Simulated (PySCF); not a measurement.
**BH2F (SMILES [H]B([H])F): FCI/STO-3G**

Aim: the energy change on altering one bond length of BH2F at FCI/STO-3G, from 2 runs. Input form: a Python script.

The calculation is run with PySCF 2.14.0.

7 further runs of the same task are left out: 7 set aside as unsound or not needed.

## Step 1: The molecule

BH2F has 4 atoms, charge 0, and is taken as a singlet. SMILES: `[H]B([H])F`. Geometry: relaxed at GFN2-xTB.

Bond lengths: B1–F4 1.306 Å, B1–H2 1.171 Å, B1–H3 1.171 Å. Angles: H2–B1–F4 117.3°, H3–B1–F4 117.3°, H2–B1–H3 125.4°.

## Step 2: The energy at FCI/STO-3G

Contents of start.xyz:

```xyz
4

B      0.029990     0.049200     0.000600
H      1.198420    -0.033970     0.015630
H     -0.578270     1.050180    -0.019450
F     -0.650140    -1.065400     0.003230
```

Contents of run.py:

```python
from pyscf import gto, scf, mcscf
from pyscf import fci

mol = gto.M(
    atom='start.xyz',
    basis='sto-3g',
    verbose=3,
    max_memory=1860,
    charge=0,
)

mf = scf.RHF(mol)
mf.conv_tol = 1e-10
mf.kernel()
if not mf.converged:
    mf = mf.newton().run(mf.mo_coeff, mf.mo_occ)

cas = mcscf.CASCI(mf, mf.mo_coeff.shape[-1] - 2, (mol.nelec[0] - 2, mol.nelec[1] - 2))  # full CI above the frozen core
cas.fcisolver = fci.direct_spin0.FCI(mol)  # even spin states alone
cas.kernel()
print('<S^2> = %.4f' % cas.fcisolver.spin_square(cas.ci, cas.ncas, cas.nelecas)[0])
e_tot = cas.e_tot
print('Final energy', e_tot)
```

Started as:

```bash
$ OMP_NUM_THREADS=1 python run.py
```

Output:

```text
converged SCF energy = -123.602860615833
CASCI E = -123.685165517530  E(CI) = -42.2846220382644  S^2 = 0.0000000
<S^2> = 0.0000
Final energy -123.6851655175299
```

It took 1.1 s on 1 thread of Arm Neoverse V1, shared host; peak memory 0.12 GiB.

## Step 3: The distorted shape, same level

Contents of calc.py:

```python
from pyscf import gto, scf, mcscf
from pyscf import fci

molecule = gto.Mole()
molecule.atom = '''
B      0.699316     1.146140    -0.001351
H      2.907329     0.988971     0.027051
H     -0.450129     3.037718    -0.039240
F     -1.228587    -2.013314     0.006104
'''
molecule.verbose = 3
molecule.spin = 0
molecule.basis = 'sto-3g'
molecule.unit = 'bohr'
molecule.max_memory = 1860
molecule.build()

calc0 = scf.RHF(molecule)
calc0.conv_tol = 1e-10
calc0.kernel()
if not calc0.converged:
    calc0 = calc0.newton().run(calc0.mo_coeff, calc0.mo_occ)

cas = mcscf.CASCI(calc0, calc0.mo_coeff.shape[-1] - 2, (molecule.nelec[0] - 2, molecule.nelec[1] - 2))  # full CI above the frozen core
cas.fcisolver = fci.direct_spin0.FCI(molecule)  # even spin states alone
cas.kernel()
print('<S^2> = %.4f' % cas.fcisolver.spin_square(cas.ci, cas.ncas, cas.nelecas)[0])
etot = cas.e_tot
print('E = %.10f Eh' % etot)
```

Started as:

```bash
$ OMP_NUM_THREADS=1 python calc.py
```

Output:

```text
converged SCF energy = -123.412196924748
CASCI E = -123.531532422983  E(CI) = -38.5345794590115  S^2 = 0.0000000
<S^2> = 0.0000
E = -123.5315324230 Eh
```

It took 1.2 s on 1 thread of Arm Neoverse V1, shared host; peak memory 0.12 GiB.

## Step 4: Outcome

At FCI/STO-3G, 2 core orbitals frozen:

| quantity | value |
| --- | --- |
| first shape: total energy | -123.68517 Eh |
| first shape: dipole moment (Hartree–Fock density) | 0.19 D |
| first shape: HOMO energy (Hartree–Fock orbitals) | -11.04 eV |
| first shape: LUMO energy (Hartree–Fock orbitals) | 7.54 eV |
| first shape: HOMO–LUMO gap (Hartree–Fock orbitals) | 18.58 eV |
| first shape: correlation energy (2 core orbitals frozen) | -82.3 mEh |
| distorted shape: total energy | -123.53153 Eh |
| distorted shape: dipole moment (Hartree–Fock density) | 1.65 D |
| distorted shape: HOMO energy (Hartree–Fock orbitals) | -9.39 eV |
| distorted shape: LUMO energy (Hartree–Fock orbitals) | 5.81 eV |
| distorted shape: HOMO–LUMO gap (Hartree–Fock orbitals) | 15.20 eV |
| distorted shape: correlation energy (2 core orbitals frozen) | -119.3 mEh |
| energy change with the B1–F4 bond stretched from 1.306 to 1.959 Å | 4.181 eV |

In words: With the B1–F4 bond stretched from 1.306 to 1.959 Å the energy rises by 4.18 eV (96 kcal/mol). The first shape isn't relaxed at this level, so the change isn't measured from a minimum. The minimal basis adds a large error of its own. Mulliken charges (distorted shape) of the mean-field density run from -0.18 on F4 to +0.27 on B1; they depend strongly on the basis.
